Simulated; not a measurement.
## Structure relaxation of MgCd2

Method: DFT PBE, scalar-relativistic, plane waves, PAW. Cutoff 420 eV, Γ-centred k mesh, Gaussian smearing, no spin polarisation in the final step.

MgCd2 was placed on the fluorite structure type (Fm-3m, No. 225), with Mg in place of Ca, Cd in place of F, at a guessed volume.

```xyz
3
Lattice="0.0000 3.1505 3.1505 3.1505 0.0000 3.1505 3.1505 3.1505 0.0000" Properties=species:S:1:pos:R:3 pbc="T T T"
Mg    0.0000    0.0000    0.0000
Cd    1.5752    1.5752    1.5752
Cd    4.7257    4.7257    4.7257
```

Cell and atoms relax at zero pressure; the relaxation can't lower the symmetry of the start. After a coarse first stage the cell is made exact in the group found at 0.06 Å.

Energies over the elements count from the elements' standard structures at the same level, with no empirical corrections.

**Question.** Describe the relaxed structure.

**Answer.** It keeps Fm-3m (No. 225). The result has the fluorite structure. Conventional cell: a = 6.784 Å. Mg has 8 Cd at 2.94 Å; Cd has 4 Mg at 2.94 Å and 6 Cd at 3.39 Å.

```
Mg Cd
1.0
     0.00000    3.39209    3.39209
     3.39209    0.00000    3.39209
     3.39209    3.39209    0.00000
Mg Cd
1 2
Direct
  0.00000 0.00000 0.00000
  0.25000 0.25000 0.25000
  0.75000 0.75000 0.75000
```

**Question.** What are its volume, energy, density and gap?

**Answer.** The volume per atom is 26.02 Å³ and the density is 5.30 g/cm³. The energy over the elements is 0.09 eV/atom and the gap on the 12×12×12 mesh is 0 eV (a metal).

The final run used a 12×12×12 mesh on its 3-atom cell and 0.10 eV smearing. The k mesh leaves about 4 meV/atom of noise in metals. Symmetry constrained the relaxation, so the result can be a saddle point.

Cost: 3 runs of about 0.61 core-minutes in all, on Intel Xeon Platinum 8488C (Sapphire Rapids) (shared hosts).